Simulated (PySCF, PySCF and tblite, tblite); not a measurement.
# C4H9NO: a path driven as rotation about a bond, and NMR exchange, part 3 of 3

PySCF and tblite. Atoms count from 0.

### Step 12. Shieldings, start: OLYP/pcSseg-1

Job settings and geometry (Å):

```
{"job": {"kind": "nmr", "xc": "OLYP", "basis": "pcSseg-1", "pop": false}, "charge": 0, "multiplicity": 1}
C      1.891383     0.315903     0.651642
C      0.866612    -0.674606     0.115438
O      1.150155    -1.854015    -0.020615
N     -0.378741    -0.180968    -0.208991
C     -1.402366    -1.101905    -0.665315
C     -0.806660     1.186481    -0.009740
H      1.547758     0.801930     1.578270
H      2.118079     1.107881    -0.079854
H      2.807796    -0.247864     0.861009
H     -0.954099    -2.097171    -0.762588
H     -2.241534    -1.150100     0.053153
H     -1.807435    -0.782325    -1.641972
H      0.045423     1.856517     0.145988
H     -1.355404     1.544526    -0.897937
H     -1.485380     1.283706     0.859601
```

Log:

```text
coarse grid: 12072 points
cycle   1  E = -287.4591110912  dE =  5.591e-01  |g| = 9.427e-01  |ddm| = 3.283e+00
cycle   2  E = -284.9369535739  dE =  2.522e+00  |g| = 2.986e+00  |ddm| = 1.103e+01
cycle   3  E = -287.5763675448  dE = -2.639e+00  |g| = 5.091e-01  |ddm| = 1.095e+01
cycle   4  E = -287.6298273537  dE = -5.346e-02  |g| = 2.632e-01  |ddm| = 6.858e-01
cycle   5  E = -287.6430166085  dE = -1.319e-02  |g| = 1.172e-01  |ddm| = 2.586e-01
cycle   6  E = -287.6457239114  dE = -2.707e-03  |g| = 2.988e-02  |ddm| = 1.038e-01
cycle   7  E = -287.6459310490  dE = -2.071e-04  |g| = 3.878e-03  |ddm| = 2.687e-02
cycle   8  E = -287.6459337865  dE = -2.737e-06  |g| = 1.422e-03  |ddm| = 3.987e-03
final grid: 115384 points
cycle   9  E = -287.6873613665  dE = -3.433e-05  |g| = 2.166e-02  |ddm| = 4.277e-02
cycle  10  E = -287.6867425923  dE =  6.188e-04  |g| = 5.956e-02  |ddm| = 6.368e-02
cycle  11  E = -287.6874420587  dE = -6.995e-04  |g| = 7.537e-03  |ddm| = 5.153e-02
cycle  12  E = -287.6874540821  dE = -1.202e-05  |g| = 9.239e-04  |ddm| = 5.201e-03
cycle  13  E = -287.6874542310  dE = -1.489e-07  |g| = 4.196e-04  |ddm| = 1.050e-03
cycle  14  E = -287.6874542731  dE = -4.211e-08  |g| = 7.282e-05  |ddm| = 4.192e-04
cycle  15  E = -287.6874542745  dE = -1.358e-09  |g| = 2.510e-05  |ddm| = 1.025e-04
cycle  16  E = -287.6874542746  dE = -1.426e-10  |g| = 6.524e-06  |ddm| = 2.854e-05
converged SCF energy = -287.6874542746

GIAO shielding tensors (ppm)
atom      isotropic    diamagn.    paramagn.     s11        s22        s33       span
  0 C      158.023     250.072     -92.049    139.820    153.538    180.710     40.890
  1 C       22.265     247.434    -225.168    -60.372     43.448     83.720    144.093
  2 O      -95.908     400.864    -496.772   -388.730   -184.743    285.749    674.479
  3 N      137.613     331.512    -193.898     32.166    159.211    221.464    189.298
  4 C      147.544     245.195     -97.651    119.167    142.921    180.544     61.377
  5 C      143.063     246.191    -103.128    123.433    126.684    179.071     55.638
  6 H       29.322      30.417      -1.095     25.472     29.214     33.280      7.809
  7 H       29.175      30.222      -1.047     25.325     28.980     33.221      7.896
  8 H       29.510      28.438       1.072     25.770     28.360     34.400      8.630
  9 H       26.583      30.392      -3.809     21.526     27.251     30.973      9.447
 10 H       29.252      29.494      -0.242     24.910     27.270     35.575     10.664
 11 H       29.326      29.489      -0.163     24.894     27.560     35.524     10.631
 12 H       28.150      31.746      -3.596     23.777     29.110     31.563      7.786
 13 H       28.684      30.098      -1.413     24.924     26.677     34.453      9.528
 14 H       28.508      30.113      -1.605     24.878     26.105     34.541      9.663
```

It took 23 s on 1 thread of Intel Xeon Platinum 8488C, shared host; peak memory 0.51 GiB.

Key values: HOMO -5.33 eV, LUMO -0.06 eV; dipole 3.66 D.

### Step 13. Single-point energy, saddle of leg 1: OLYP/pcSseg-1

Job settings and geometry (Å):

```
{"job": {"kind": "sp", "xc": "OLYP", "basis": "pcSseg-1", "pop": false}, "charge": 0, "multiplicity": 1}
C      1.965272    -0.061568     0.770971
C      0.928914    -0.027256    -0.320190
O      1.187519    -0.031739    -1.497446
N     -0.432320     0.012413     0.180351
C     -1.174505    -1.176679    -0.224557
C     -1.101090     1.246714    -0.217272
H      1.837971     0.821706     1.417592
H      2.980258    -0.091466     0.354269
H      1.784359    -0.938676     1.413281
H     -0.646037    -2.082770     0.111801
H     -2.164302    -1.166864     0.258090
H     -1.317821    -1.248328    -1.322265
H     -0.519157     2.117128     0.124957
H     -1.239056     1.333725    -1.314556
H     -2.090004     1.293661     0.264976
```

Log:

```text
coarse grid: 12072 points
cycle   1  E = -287.4468232730  dE =  5.101e-01  |g| = 9.064e-01  |ddm| = 3.282e+00
cycle   2  E = -286.5914519920  dE =  8.554e-01  |g| = 2.182e+00  |ddm| = 3.076e+00
cycle   3  E = -287.5823600399  dE = -9.909e-01  |g| = 3.874e-01  |ddm| = 2.619e+00
cycle   4  E = -287.6166239646  dE = -3.426e-02  |g| = 1.126e-01  |ddm| = 4.739e-01
cycle   5  E = -287.6191217501  dE = -2.498e-03  |g| = 4.299e-02  |ddm| = 1.158e-01
cycle   6  E = -287.6194796984  dE = -3.579e-04  |g| = 1.211e-02  |ddm| = 3.721e-02
cycle   7  E = -287.6195099184  dE = -3.022e-05  |g| = 2.260e-03  |ddm| = 1.167e-02
cycle   8  E = -287.6195109609  dE = -1.043e-06  |g| = 7.375e-04  |ddm| = 3.116e-03
final grid: 115384 points
cycle   9  E = -287.6601584596  dE =  1.861e-05  |g| = 2.663e-02  |ddm| = 4.141e-02
cycle  10  E = -287.6591784956  dE =  9.800e-04  |g| = 7.550e-02  |ddm| = 6.974e-02
cycle  11  E = -287.6602916072  dE = -1.113e-03  |g| = 5.780e-03  |ddm| = 5.411e-02
cycle  12  E = -287.6602991051  dE = -7.498e-06  |g| = 5.309e-04  |ddm| = 4.158e-03
cycle  13  E = -287.6602991570  dE = -5.185e-08  |g| = 2.836e-04  |ddm| = 8.124e-04
cycle  14  E = -287.6602991739  dE = -1.695e-08  |g| = 5.664e-05  |ddm| = 3.038e-04
cycle  15  E = -287.6602991746  dE = -7.205e-10  |g| = 1.965e-05  |ddm| = 7.858e-05
converged SCF energy = -287.6602991746
```

Wall time 16 s (1 thread of Intel Xeon Platinum 8488C, shared host); peak memory 0.48 GiB.

Key values: HOMO -4.95 eV, LUMO -1.44 eV; dipole 1.92 D.

**Single-point energy: OLYP/pcSseg-1**

Job settings and geometry (Å):

```
{"job": {"kind": "sp", "xc": "OLYP", "basis": "pcSseg-1", "pop": false}, "charge": 0, "multiplicity": 1}
C      2.103218    -0.065743     0.701309
C      0.941679    -0.026993    -0.274812
O      1.102417    -0.026521    -1.466531
N     -0.387022     0.010929     0.293306
C     -0.686661     1.233375     1.016509
C     -0.759739    -1.196175     1.008258
H      2.084036     0.820940     1.355549
H      3.053680    -0.099023     0.154795
H      2.023622    -0.945768     1.359879
H     -0.384963     2.108072     0.420333
H     -1.774739     1.303332     1.178009
H     -0.197358     1.304029     2.014573
H     -0.509986    -2.083354     0.406658
H     -0.276698    -1.302396     2.006181
H     -1.850174    -1.202269     1.168426
```

Log:

```text
coarse grid: 12072 points
cycle   1  E = -287.4361799439  dE =  5.259e-01  |g| = 9.134e-01  |ddm| = 3.275e+00
cycle   2  E = -286.4669947961  dE =  9.692e-01  |g| = 2.275e+00  |ddm| = 3.973e+00
cycle   3  E = -287.5777589889  dE = -1.111e+00  |g| = 3.776e-01  |ddm| = 3.521e+00
cycle   4  E = -287.6092129043  dE = -3.145e-02  |g| = 1.326e-01  |ddm| = 4.658e-01
cycle   5  E = -287.6128179877  dE = -3.605e-03  |g| = 4.425e-02  |ddm| = 1.463e-01
cycle   6  E = -287.6132044908  dE = -3.865e-04  |g| = 1.406e-02  |ddm| = 4.744e-02
cycle   7  E = -287.6132458122  dE = -4.132e-05  |g| = 1.889e-03  |ddm| = 1.215e-02
cycle   8  E = -287.6132464968  dE = -6.846e-07  |g| = 7.034e-04  |ddm| = 2.688e-03
final grid: 115384 points
cycle   9  E = -287.6546474124  dE =  2.551e-06  |g| = 2.636e-02  |ddm| = 4.262e-02
cycle  10  E = -287.6536708765  dE =  9.765e-04  |g| = 7.521e-02  |ddm| = 7.122e-02
cycle  11  E = -287.6547787370  dE = -1.108e-03  |g| = 5.252e-03  |ddm| = 5.496e-02
cycle  12  E = -287.6547849905  dE = -6.253e-06  |g| = 5.376e-04  |ddm| = 3.766e-03
cycle  13  E = -287.6547850547  dE = -6.428e-08  |g| = 2.096e-04  |ddm| = 9.148e-04
cycle  14  E = -287.6547850647  dE = -9.976e-09  |g| = 6.660e-05  |ddm| = 3.228e-04
cycle  15  E = -287.6547850656  dE = -8.807e-10  |g| = 2.231e-05  |ddm| = 7.787e-05
converged SCF energy = -287.6547850656
```

Run time: 16 s. Hardware: 1 thread of Intel Xeon Platinum 8488C, shared host; peak memory 0.49 GiB.

Key values: HOMO -4.98 eV, LUMO -1.43 eV; dipole 3.16 D.

### Step 14. Second level: OLYP/pcSseg-1 + D3(BJ)

Job settings and geometry (Å):

```
{"job": {"smiles": "CC(=O)N(C)C", "charge": 0, "mult": 1, "motion": "rotation", "what": "amide", "atoms": [1, 3], "drives": [{"terms": [["t", [0, 1, 3, 4], 0.25], ["t", [0, 1, 3, 5], 0.25], ["t", [2, 1, 3, 4], 0.25], ["t", [2, 1, 3, 5], 0.25]], "by": 180, "n": 12}], "flip": [1, 3], "study": "path", "level": {"kind": "nmr", "xc": "OLYP", "basis": "pcSseg-1", "wide": true}, "fields": [60, 300, 400], "first": 2, "seed": 311, "refine": {"xc": "B3LYP", "basis": "def2-SVP"}, "kind": "pathvar"}, "charge": 0, "multiplicity": 1}
C      1.830375     0.312016     0.704858
C      0.850942    -0.681310     0.117818
O      1.137895    -1.851613    -0.047362
N     -0.365092    -0.185041    -0.221888
C     -1.381218    -1.084263    -0.719206
C     -0.766497     1.182861    -0.002150
H      1.405976     0.810093     1.573174
H      2.102791     1.061787    -0.035055
H      2.724691    -0.229221     1.000434
H     -0.940512    -2.076616    -0.791337
H     -2.234575    -1.115736    -0.037554
H     -1.722071    -0.766765    -1.707060
H      0.009601     1.877441    -0.322239
H     -1.663279     1.381466    -0.586573
H     -0.993442     1.372891     1.052227
```

Log:

```text
stationary points (kcal/mol above the start)
  n  kind          group   xTB      DFT    lowest mode
  0  minimum      C1       0.00     0.00      66.6
  1  saddle       Cs      16.19    17.66    -117.7
  2  saddle       Cs      19.12    20.39    -133.0
  3  minimum      C1       0.00     0.00      67.9

GFN2-xTB energies: T/K, barrier G, reaction G (kcal/mol), k forward, k back (1/s)
 150.00    15.66     0.01   4.71e-11   4.79e-11
 200.00    15.76     0.01   2.52e-05   2.56e-05
 250.00    15.86     0.01     0.0712      0.072
 298.15    15.97     0.00       12.3       12.4
 350.00    16.10     0.00        660        664
 400.00    16.22     0.00   1.17e+04   1.18e+04
 500.00    16.49     0.00   6.77e+05   6.79e+05

B3LYP-D3(BJ)/def2-SVP energies: T/K, barrier G, reaction G (kcal/mol), k forward, k back (1/s)
 150.00    16.97     0.00   5.99e-13   6.08e-13
 200.00    17.06     0.00   9.56e-07   9.67e-07
 250.00    17.16     0.00    0.00519    0.00524
 298.15    17.27     0.00       1.37       1.38
 350.00    17.40     0.00        102        102
 400.00    17.52     0.00   2.28e+03    2.3e+03
 500.00    17.79     0.00   1.84e+05   1.84e+05

PBE0/pcSseg-1 + D3(BJ) energies: T/K, barrier G, reaction G (kcal/mol), k forward, k back (1/s)
 150.00    17.20     0.00   2.76e-13   2.81e-13
 200.00    17.29     0.00   5.35e-07   5.41e-07
 250.00    17.39     0.00    0.00326    0.00329
 298.15    17.50     0.00      0.926      0.933
 350.00    17.63     0.00       72.6       73.1
 400.00    17.75     0.00   1.69e+03    1.7e+03
 500.00    18.02     0.00   1.43e+05   1.44e+05

OLYP/pcSseg-1 + D3(BJ) energies: T/K, barrier G, reaction G (kcal/mol), k forward, k back (1/s)
 150.00    17.14     0.00   3.37e-13   3.42e-13
 200.00    17.23     0.00   6.21e-07   6.28e-07
 250.00    17.33     0.00    0.00368    0.00372
 298.15    17.44     0.00       1.03       1.04
 350.00    17.57     0.00       79.9       80.3
 400.00    17.70     0.00   1.85e+03   1.86e+03
 500.00    17.97     0.00   1.55e+05   1.56e+05
```

Run time: 7.3 min. Hardware: 1 thread of Intel Xeon Platinum 8488C, shared host; peak memory 0.73 GiB. This counts the runs that the step sums up.

Barriers by level (kcal/mol; entropies in cal/(mol K)). Zero-point and thermal terms come from xTB in every row. ΔG‡ leaves symmetry out; the rate counts one path and all 2 saddles; effective ΔG‡, where given, is the barrier that would give that rate by Eyring's equation alone:

```csv
level,ΔE‡,with zero-point,ΔH‡,ΔS‡,ΔG‡ (298 K),ΔE of reaction,k at 298 K (1/s),effective ΔG‡
GFN2-xTB,16.19,15.49,15.05,-3.1,15.97,0.00,12,15.97
B3LYP-D3(BJ)/def2-SVP,17.49,16.79,16.35,-3.1,17.27,0.00,1.4,17.27
PBE0/pcSseg-1 + D3(BJ),17.72,17.02,16.58,-3.1,17.50,0.00,0.93,17.50
OLYP/pcSseg-1 + D3(BJ),17.66,16.96,16.52,-3.1,17.44,0.00,1,17.44
```

### Step 15. Nudged elastic band, band settings drawn wide

Job settings and geometry (Å):

```
{"job": {"images": 11, "spring": 3.0, "start": "scan", "climb": false, "fmax": 0.03, "method": "GFN2-xTB", "steps": 200, "xc": "GFN2-xTB", "basis": "xTB", "kind": "neb"}, "charge": 0, "multiplicity": 1}
C      1.830375     0.312016     0.704858
C      0.850942    -0.681310     0.117818
O      1.137895    -1.851613    -0.047362
N     -0.365092    -0.185041    -0.221888
C     -1.381218    -1.084263    -0.719206
C     -0.766497     1.182861    -0.002150
H      1.405976     0.810093     1.573174
H      2.102791     1.061787    -0.035055
H      2.724691    -0.229221     1.000434
H     -0.940512    -2.076616    -0.791337
H     -2.234575    -1.115736    -0.037554
H     -1.722071    -0.766765    -1.707060
H      0.009601     1.877441    -0.322239
H     -1.663279     1.381466    -0.586573
H     -0.993442     1.372891     1.052227
```

Log:

```text
image   E - E0 / eV
  0       0.0000
  1       0.0231
  2       0.1845
  3       0.4925
  4       0.7079
  5       0.6989
  6       0.4788
  7       0.1923
  8       0.0295
  9       0.0082
 10       0.0000
```

The run did not converge, so its numbers are no properties of the molecule.

### Step 16. Outcome

What follows sums up all 3 parts.

```
                               quantity                               value
       barrier (PBE0/pcSseg-1 + D3(BJ))  ΔE‡ 17.7, ΔG‡(298 K) 17.5 kcal/mol
                     barrier (GFN2-xTB)                   ΔE‡ 16.2 kcal/mol
                          rate at 298 K                            0.93 s⁻¹
                        end of the path   the start, renumbered or mirrored
                  coalescence of 13C C4                    390 K at 400 MHz
stages that failed or stayed incomplete                                   1
```

In words: The barrier is 17.7 kcal/mol at the DFT level (xTB: 16.2); with thermal terms and the count of paths the DFT value gives a rate of 0.93 s⁻¹ at 298 K. An error of 1.4 kcal/mol changes that rate tenfold. The 13C lines of C4 and its partners, 419 Hz apart at 400 MHz, merge at 390 K, so by this path alone the exchange at 298 K is slow for them; other paths were not followed.
